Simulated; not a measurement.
Reactions of C2H4OS, SMILES `O=S1CC1`.

Calculated with an electronic-structure code (gas phase, PBE0-D4/def2-TZVP geometries, no zero-point term in ΔE). CBS: MP2 limit from def2 TZ/QZ plus the TZ coupled-cluster correction, frozen cores. Small cases extrapolate CCSD(T) itself. DFT in def2-TZVPP. Open shells (•) are unrestricted, without spin–orbit coupling. Spin–orbit coupling would lower the free atoms: a little for C, O, S. One conformer a species, not always the lowest.

| reaction | CCSD(T)/def2-SVP (kJ/mol) | MP2/CBS(def2) (kJ/mol) | r2SCAN-D4 (kJ/mol) | PBE0-D4 (kJ/mol) |
| --- | --- | --- | --- | --- |
| `O=S1CC1` → `O=CCS` | -199 | -81 | -80 | -87 |
| `O=S1CC1` → `OCC=S` | -155 | -51 | -47 | -54 |
| `O=S1CC1` → `CSC=O` | -227 | -119 | -127 | -126 |
| `O=S1CC1` → 2 C• + 4 H• + O• + S• | 2701 | 3051 | 3001 | 2998 |
| `O=S1CC1` → `C=C(O)S` | -161 | -60 | -59 | -65 |
| `O=S1CC1` → `SC1CO1` | -92 | 11 | 11 | 0 |
| `O=S1CC1` → `CC(O)=S` | -243 | -136 | -138 | -139 |

(1) Give the CCSD(T)/CBS values in the same order. (An estimate is asked.)

Largest T1 diagnostic: 0.017, for `CC(O)=S`.

Extrapolated directly: `O=S1CC1` → 2 C• + 4 H• + O• + S•.

## Answers

(1) The calculation gave: -97, -67, -131, 2963, -76, -2, -147 kJ/mol.

Wall-clock times of runs on species here (8 atoms): CCSD(T)/def2-SVP single point (7 runs), 1.4 to 3.3 s each; PBE0-D4/def2-TZVP vibrational analysis (7 runs), 55 s to 1.7 min each. They ran on 2 threads of various AMD EPYC, Arm Neoverse and Intel Xeon processors. The hosts were shared, and the program was a development build.
